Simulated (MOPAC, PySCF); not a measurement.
C₃H₈O, SMILES `O(CC)C` (C–C–O–C torsion 72°), neutral singlet in the gas phase. 

Z-matrix (Å, degrees):
```
C
H 1 1.0927
H 1 1.1012 2 107.46
O 1 1.4078 2 105.47 3 -116.99
C 4 1.4002 1 113.82 2 166.95
H 5 1.0904 4 107.31 1 -173.12
H 5 1.0974 6 108.40 4 121.86
H 5 1.0998 6 108.74 7 117.59
C 1 1.5159 2 109.87 3 119.85
H 9 1.0919 1 112.10 2 -176.32
H 9 1.0921 10 108.41 1 122.14
H 9 1.0928 10 107.54 11 116.93
```
Charge 0, spin multiplicity 1.

All levels are single points at this geometry (PBE0-D3(BJ)/def2-TZVP); Pople sets use spherical d functions. Orbital energies aren't observables, and empty levels follow the basis.

```tsv
level	HOMO (eV)	LUMO (eV)	gap (eV)	dipole (D)	vertical IE, Delta-SCF (eV)
PBE-D3(BJ)/def2-TZVP in PySCF	-5.75	0.55	6.30	1.16	9.43
ωB97X-D3(BJ)/def2-TZVP in PySCF	-9.87	3.18	13.05	1.30	9.84
B3LYP/3-21G in PySCF	-6.43	3.01	9.44	1.39	–
B3LYP/6-311+G** in PySCF	-7.14	0.14	7.28	1.44	–
B3LYP/6-31G* in PySCF	-6.76	2.49	9.25	1.25	9.50
BP86/6-31G* in PySCF	-5.49	1.80	7.28	1.17	–
M06-2X/6-31G* in PySCF	-8.67	3.63	12.29	1.32	–
PBE/6-31G* in PySCF	-5.36	1.86	7.22	1.16	9.24
SVWN5/6-31G* in PySCF	-5.44	1.61	7.05	1.20	9.38
HF/3-21G in PySCF	-10.99	7.00	18.00	1.73	–
HF/STO-3G in PySCF	-8.91	15.18	24.08	1.29	–
AM1 in MOPAC	-10.60	3.15	13.75	1.44	–
PM6 in MOPAC	-9.78	2.47	12.25	1.89	–
```
